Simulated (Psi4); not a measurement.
# UDSD-PBEP86/aug-cc-pVDZ (density fitting for correlation) run of CH5Si (SMILES C[SiH2])

Aim: the vertical doublet–quartet gap of CH5Si at UDSD-PBEP86/aug-cc-pVDZ (density fitting for correlation), from 2 runs. The job is set up through a Python script.

Program for the calculation: Psi4 1.11.

## 1. The system as given

CH5Si has 7 atoms, charge 0, and is taken as a doublet. SMILES: `C[SiH2]`. The shape is that of a PBE0-D4/def2-TZVP optimisation.

Bond lengths: C1–Si2 1.875 Å, C1–H3 1.094 Å, C1–H4 1.092 Å, C1–H5 1.092 Å, Si2–H6 1.491 Å, Si2–H7 1.490 Å. Angles: C1–Si2–H6 111.8°, C1–Si2–H7 111.8°, Si2–C1–H3 110.5°, Si2–C1–H4 110.8°, Si2–C1–H5 110.8°, H6–Si2–H7 109.5°, H3–C1–H4 108.1°, H3–C1–H5 108.2°, H4–C1–H5 108.3°.

## 2. The energy at UDSD-PBEP86/aug-cc-pVDZ (density fitting for correlation)

ch5si.py

```python
import psi4

psi4.set_memory('1600 MB')
psi4.set_num_threads(1)
psi4.core.set_output_file('output.dat', False)

mol = psi4.geometry("""
0 2
C     -0.122600    -0.803200     0.095200
Si     0.176200     1.034800     0.314000
H     -0.204800    -1.054900    -0.966600
H      0.699200    -1.383300     0.519500
H     -1.047100    -1.107700     0.589500
H     -0.951500     1.846400    -0.225700
H      1.450600     1.468000    -0.326000
symmetry c1
""")

psi4.set_options({
    'reference': 'uks',
    'puream': True,
    'e_convergence': 1e-09,
    'd_convergence': 1e-08,
    'scf_type': 'pk',
    'dft_radial_points': 99,
    'dft_spherical_points': 590,
    'num_frozen_docc': 6,
    'maxiter': 200,
})

e_tot = psi4.energy('dsd-pbep86/aug-cc-pVDZ', molecule=mol)
print('E =', round(e_tot, 9))
```

On the command line:

```
$ python ch5si.py
```

output.dat:

```text
=> Loading Basis Set <=

    Name: AUG-CC-PVDZ
    Role: ORBITAL
    Keyword: BASIS

         ---------------------------------------------------------
                                   SCF
                              UKS Reference
                        1 Threads,   1525 MiB Core
         ---------------------------------------------------------

  ==> Geometry <==

    Molecular point group: c1
    Full point group: C1

    Geometry (in Angstrom), charge = 0, multiplicity = 2:

       Center              X                  Y                   Z               Mass
    ------------   -----------------  -----------------  -----------------  -----------------
         C           -0.198224469615    -1.227022422544    -0.116161320857    12.000000000000
         SI           0.100575530385     0.610977577456     0.102638679143    27.976926534650
         H           -0.280424469615    -1.478722422544    -1.177961320857     1.007825032230
         H            0.623575530385    -1.807122422544     0.308138679143     1.007825032230
         H           -1.122724469615    -1.531522422544     0.378138679143     1.007825032230
         H           -1.027124469615     1.422577577456    -0.437061320857     1.007825032230
         H            1.374975530385     1.044177577456    -0.537361320857     1.007825032230

  Running in c1 symmetry.

  Rotational constants: A =      2.43780  B =      0.39214  C =      0.37297 [cm^-1]
  Rotational constants: A =  73083.40454  B =  11756.09873  C =  11181.40583 [MHz]
  Nuclear repulsion =   55.683077117445883

  Charge       = 0
  Multiplicity = 2
  Electrons    = 25
  Nalpha       = 13
  Nbeta        = 12

  ==> Algorithm <==

  SCF Algorithm Type is PK.
  DIIS enabled.
  MOM disabled.
  Fractional occupation disabled.
  Guess Type is SAD.
  Energy threshold   = 1.00e-09
  Density threshold  = 1.00e-08
  Integral threshold = 1.00e-12

  ==> Primary Basis <==

  Basis Set: AUG-CC-PVDZ
    Blend: AUG-CC-PVDZ
    Number of shells: 45
    Number of basis functions: 95
    Number of Cartesian functions: 99
    Spherical Harmonics?: true
    Max angular momentum: 2

  ==> DFT Potential <==

   => LibXC <=

    Version 7.1.2

   => Composite Functional: DSD-PBEP86 <=

    DSD-PBEP86 SCS Double Hybrid XC Functional (not dispersion corrected)

    Deriv               =              1
    GGA                 =           TRUE
    Meta                =          FALSE

    Exchange Hybrid     =           TRUE
    MP2 Hybrid          =           TRUE

   => Exchange Functionals <=

    0.2800     XC_GGA_X_PBE

   => Exact (HF) Exchange <=

    0.7200               HF

   => Correlation Functionals <=

    0.4400     XC_GGA_C_P86

   => MP2 Correlation <=

    MP2 SCS Hybrid      =           TRUE
    MP2 OS Alpha        =       0.510000
    MP2 SS Alpha        =       0.360000

   => LibXC Density Thresholds  <==

    XC_GGA_C_P86:  1.00E-15
    XC_GGA_X_PBE:  1.00E-15

   => Molecular Quadrature <=

    Radial Scheme          =       TREUTLER
    Pruning Scheme         =           NONE
    Nuclear Scheme         =       TREUTLER

    Blocking Scheme        =         OCTREE
    BS radius alpha        =              1
    Pruning alpha          =              1
    Radial Points          =             99
    Spherical Points       =            590
    Total Points           =         393159
    Total Blocks           =           2796
    Max Points             =            256
    Max Functions          =             95
    Weights Tolerance      =       1.00E-15

  ==> Integral Setup <==

  Using in-core PK algorithm.
   Calculation information:
      Number of atoms:                   7
      Number of AO shells:              45
      Number of primitives:            113
      Number of atomic orbitals:        99
      Number of basis functions:        95

      Integral cutoff                 1.00e-12
      Number of threads:                 1

  Performing in-core PK
  Using 20798160 doubles for integral storage.
  We computed 536120 shell quartets total.
  Whereas there are 536130 unique shell quartets.

  ==> DiskJK: Disk-Based J/K Matrices <==

    J tasked:                  Yes
    K tasked:                  Yes
    wK tasked:                  No
    Memory [MiB]:              621
    Schwarz Cutoff:          1E-12

  Cached 33.3% of DFT collocation blocks in 0.355 [GiB].

  Minimum eigenvalue in the overlap matrix is 5.0865526834E-04.
  Reciprocal condition number of the overlap matrix is 5.1570932373E-05.
    Using symmetric orthogonalization.

  ==> Pre-Iterations <==

  SCF Guess: Superposition of Atomic Densities via on-the-fly atomic UHF (no occupation information).

   -------------------------
    Irrep   Nso     Nmo
   -------------------------
     A         95      95
   -------------------------
    Total      95      95
   -------------------------

  ==> Iterations <==

                        Total Energy        Delta E     RMS |[F,P]|

   @UKS iter SAD:  -329.41075321382073   -3.29411e+02   0.00000e+00
   @UKS iter   1:  -329.90465426146233   -4.93901e-01   4.94080e-03 DIIS/ADIIS
   @UKS iter   2:  -329.97952017307210   -7.48659e-02   3.19053e-03 DIIS/ADIIS
   @UKS iter   3:  -330.03127174491595   -5.17516e-02   2.72055e-04 DIIS/ADIIS
   @UKS iter   4:  -330.03220843306133   -9.36688e-04   5.95681e-05 DIIS
   @UKS iter   5:  -330.03226979198604   -6.13589e-05   1.89896e-05 DIIS
   @UKS iter   6:  -330.03227720742586   -7.41544e-06   5.86279e-06 DIIS
   @UKS iter   7:  -330.03227804536283   -8.37937e-07   1.67766e-06 DIIS
   @UKS iter   8:  -330.03227811037584   -6.50130e-08   4.71604e-07 DIIS
   @UKS iter   9:  -330.03227811493645   -4.56060e-09   1.28624e-07 DIIS
   @UKS iter  10:  -330.03227811524641   -3.09967e-10   4.61762e-08 DIIS
   @UKS iter  11:  -330.03227811528876   -4.23483e-11   1.86296e-08 DIIS
   @UKS iter  12:  -330.03227811529661   -7.84439e-12   6.09173e-09 DIIS
  Energy and wave function converged.

  ==> Post-Iterations <==

   Electrons on quadrature grid:
      Nalpha   =   13.0000003987 ; deviation = 3.987e-07
      Nbeta    =   12.0000000554 ; deviation = 5.536e-08
      Ntotal   =   25.0000004541 ; deviation = 4.541e-07

   @Spin Contamination Metric:   3.331390537E-03
   @S^2 Expected:                7.500000000E-01
   @S^2 Observed:                7.533313905E-01
   @S   Expected:                5.000000000E-01
   @S   Observed:                5.000000000E-01

    Orbital Energies [Eh]
    ---------------------

    Alpha Occupied:

       1A    -67.855061     2A    -10.855433     3A     -5.840949
       4A     -4.036325     5A     -4.028323     6A     -4.028103
       7A     -0.875233     8A     -0.636897     9A     -0.520162
      10A     -0.518620    11A     -0.429033    12A     -0.421202
      13A     -0.282598

    Alpha Virtual:

      14A      0.022424    15A      0.037478    16A      0.044519
      17A      0.046027    18A      0.065280    19A      0.075764
      20A      0.078165    21A      0.080079    22A      0.119097
      23A      0.133798    24A      0.140474    25A      0.144672
      26A      0.147279    27A      0.160114    28A      0.160281
      29A      0.191290    30A      0.194343    31A      0.199551
      32A      0.256461    33A      0.260653    34A      0.321380
      35A      0.325913    36A      0.341040    37A      0.353652
      38A      0.380093    39A      0.385363    40A      0.402484
      41A      0.405939    42A      0.413811    43A      0.425245
      44A      0.448580    45A      0.450566    46A      0.485369
      47A      0.487232    48A      0.503020    49A      0.505081
      50A      0.530354    51A      0.538593    52A      0.545106
      53A      0.586124    54A      0.609812    55A      0.612687
      56A      0.650669    57A      0.658273    58A      0.674217
      59A      0.722164    60A      0.731955    61A      0.799074
      62A      0.850069    63A      0.876808    64A      0.890948
      65A      0.946137    66A      0.952044    67A      0.996315
      68A      1.033845    69A      1.036967    70A      1.161514
      71A      1.274205    72A      1.282303    73A      1.336490
      74A      1.371075    75A      1.661821    76A      1.668600
      77A      1.761443    78A      1.793792    79A      1.838476
      80A      1.887635    81A      1.907014    82A      1.960703
      83A      1.998222    84A      2.016049    85A      2.037522
      86A      2.095230    87A      2.110326    88A      2.136203
      89A      2.264336    90A      2.308924    91A      2.424996
      92A      2.446613    93A      2.706513    94A      2.816700
      95A      2.829205

    Beta Occupied:

       1A    -67.850373     2A    -10.855020     3A     -5.834083
       4A     -4.025030     5A     -4.024821     6A     -4.018547
       7A     -0.870153     8A     -0.602319     9A     -0.518203
      10A     -0.509345    11A     -0.421193    12A     -0.413882

    Beta Virtual:

      13A     -0.005616    14A      0.024775    15A      0.039896
      16A      0.045464    17A      0.051794    18A      0.067584
      19A      0.076273    20A      0.085996    21A      0.088215
      22A      0.128207    23A      0.139926    24A      0.141268
      25A      0.148980    26A      0.150752    27A      0.174815
      28A      0.183499    29A      0.197421    30A      0.207281
      31A      0.210863    32A      0.264034    33A      0.266452
      34A      0.328577    35A      0.334596    36A      0.349709
      37A      0.367123    38A      0.386613    39A      0.387676
      40A      0.406347    41A      0.409469    42A      0.423734
      43A      0.430006    44A      0.452058    45A      0.455881
      46A      0.491865    47A      0.499634    48A      0.512449
      49A      0.516137    50A      0.531959    51A      0.546664
      52A      0.550091    53A      0.593454    54A      0.613783
      55A      0.624906    56A      0.653772    57A      0.660179
      58A      0.684929    59A      0.734432    60A      0.752760
      61A      0.823614    62A      0.854686    63A      0.891122
      64A      0.905776    65A      0.951102    66A      0.966350
      67A      1.003600    68A      1.036384    69A      1.039184
      70A      1.167268    71A      1.277870    72A      1.285893
      73A      1.342263    74A      1.375197    75A      1.663720
      76A      1.670142    77A      1.764728    78A      1.795687
      79A      1.842711    80A      1.890876    81A      1.909764
      82A      1.963634    83A      2.000582    84A      2.019068
      85A      2.041105    86A      2.098765    87A      2.110933
      88A      2.139657    89A      2.269038    90A      2.310776
      91A      2.426673    92A      2.448896    93A      2.707900
      94A      2.818539    95A      2.829853

    Final Occupation by Irrep:
              A
    DOCC [    12 ]
    SOCC [     1 ]
    NA   [    13 ]
    NB   [    12 ]

  @UKS Final Energy:  -330.03227811529661

   => Energetics <=

    Nuclear Repulsion Energy =             55.6830771174458832
    One-Electron Energy =                -565.4656943682173278
    Two-Electron Energy =                 187.7563573148668468
    DFT Exchange-Correlation Energy =      -8.0060181793919973
    Empirical Dispersion Energy =           0.0000000000000000
    VV10 Nonlocal Energy =                  0.0000000000000000
    Total Energy =                       -330.0322781152966058

  UHF NO Occupations:
  HONO-2 :   11  A 1.9998329
  HONO-1 :   12  A 1.9987166
  HONO-0 :   13  A 1.0000000
  LUNO+0 :   14  A 0.0012834
  LUNO+1 :   15  A 0.0001671
  LUNO+2 :   16  A 0.0001467
  LUNO+3 :   17  A 0.0000637

Computation Completed

Properties will be evaluated at   0.000000,   0.000000,   0.000000 [a0]

Properties computed using the SCF density matrix

 Multipole Moments:

 ------------------------------------------------------------------------------------
     Multipole            Electronic (a.u.)      Nuclear  (a.u.)        Total (a.u.)
 ------------------------------------------------------------------------------------

 L = 1.  Multiply by 2.5417464519 to convert [e a0] to [Debye]
 Dipole X            :          0.3477692           -0.4025339           -0.0547647
 Dipole Y            :          1.8552661           -2.1903070           -0.3350410
 Dipole Z            :          1.3214416           -1.3721925           -0.0507509
 Magnitude           :                                                    0.3432598

 ------------------------------------------------------------------------------------

	total time  =         27 seconds =       0.45 minutes

   => Loading Basis Set <=

    Name: (AUG-CC-PVDZ AUX)
    Role: RIFIT
    Keyword: DF_BASIS_MP2

	 --------------------------------------------------------
	                          DF-MP2
	      2nd-Order Density-Fitted Moller-Plesset Theory
	              UMP2 Wavefunction,   1 Threads

	 --------------------------------------------------------

	 --------------------------------------------------------
	                 NBF =    95, NAUX =   279
	 --------------------------------------------------------
	   CLASS    FOCC     OCC    AOCC    AVIR     VIR    FVIR
	   ALPHA       6      13       7      82      82       0
	    BETA       6      12       6      83      83       0
	 --------------------------------------------------------

	-----------------------------------------------------------
	 ==================> DF-MP2 Energies <====================
	-----------------------------------------------------------
	 Reference Energy          =    -330.0322781152966058 [Eh]
	 Singles Energy            =      -0.0000000000000000 [Eh]
	 Same-Spin Energy          =      -0.0555191944419097 [Eh]
	 Opposite-Spin Energy      =      -0.2235678075276179 [Eh]
	 Correlation Energy        =      -0.2790870019695276 [Eh]
	 Total Energy              =    -330.3113651172661207 [Eh]
	-----------------------------------------------------------
	 ================> DF-SCS-MP2 Energies <==================
	-----------------------------------------------------------
	 SCS Same-Spin Scale       =       0.3600000000000000 [-]
	 SCS Opposite-Spin Scale   =       0.5100000000000000 [-]
	 SCS Same-Spin Energy      =      -0.0199869099990875 [Eh]
	 SCS Opposite-Spin Energy  =      -0.1140195818390851 [Eh]
	 SCS Correlation Energy    =      -0.2867877671804447 [Eh]
	 SCS Total Energy          =    -330.3190658824770480 [Eh]
	-----------------------------------------------------------

    DSD-PBEP86 Energy Summary
    -------------------------
    DFT Reference Energy                  =  -330.0322781152966058
    Scaled MP2 Correlation                =    -0.1340064918381726
    @Final double-hybrid DFT total energy =  -330.1662846071347985

	total time  =          0 seconds =       0.00 minutes
```

The script printed:

```text
E = -330.166284607
```

It took 29 s on 1 thread of Intel Xeon 6975P-C (Granite Rapids), shared host; peak memory 0.85 GiB.

[end of part 1 of 2]
